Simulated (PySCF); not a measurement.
Gas-phase reaction: 2 AlCH3 + Al(CH3)3 = 3 AlH3 + C5H6 (cyclopentadiene)

Computed with PySCF and rigid-rotor harmonic-oscillator thermochemistry at 1 bar. † marks an energy on the PBE0/def2-TZVP geometry and frequencies; other levels use their own. 6-31G* has spherical d functions here. All species are closed-shell singlets. B3LYP is the form with VWN-RPA correlation. Methyl groups turn as free rotors in Al(CH3)3. AlCH3, AlH3: computed as isolated molecules; such fragments, hydroxides, amides, oligomers or adducts are transient or little studied in the gas. The harmonic model lacks anharmonicity and excited electronic states, which grow with temperature; levels with a mode under 35 cm⁻¹ are left out.

| level | ΔE electronic, kJ | ΔH°(298 K), kJ | ΔS°(298 K), J/K | ΔG°(800 K), kJ |
|---|---|---|---|---|
| B3LYP/6-31G* | 267 | 200 | 70 | 143 |
| HF/6-31G* | 228 | 159 | 71 | 102 |
| HF/def2-TZVP† | 221 | 157 | 67 | 103 |
| PBE0/def2-QZVP† | 302 | 238 | 67 | 184 |
| r2SCAN/def2-TZVP† | 277 | 213 | 67 | 159 |
ΔH° is lowest at HF/def2-TZVP† and highest at PBE0/def2-QZVP†. No reference value is set beside these.
